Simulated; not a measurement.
Si(NH2)H3 (SiNH₅). The state is a singlet with charge 0. Geometry relaxed at PBE0-D4/def2-TZVP.

```csv
atom,x (Å),y (Å),z (Å)
Si1,0.597,-0.125,-0.251
N2,-0.902,0.368,0.433
H3,-1.172,0.027,1.341
H4,-1.710,0.478,-0.160
H5,1.651,0.061,0.779
H6,0.866,0.736,-1.432
H7,0.670,-1.544,-0.711
```

Problem. Estimate the harmonic wavenumbers at RKS PBE0-D4/def2-TZVP (unscaled). Is this a minimum?

Solution. 178, 392, 625, 701, 852, 916, 924, 978, 984, 1586, 2176, 2228, 2232, 3601, 3693 cm⁻¹. Yes, no mode is imaginary beyond noise. Zero-point energy 132.0 kJ/mol. It took 14 s on 4 threads of Arm Neoverse V2 on a shared host.
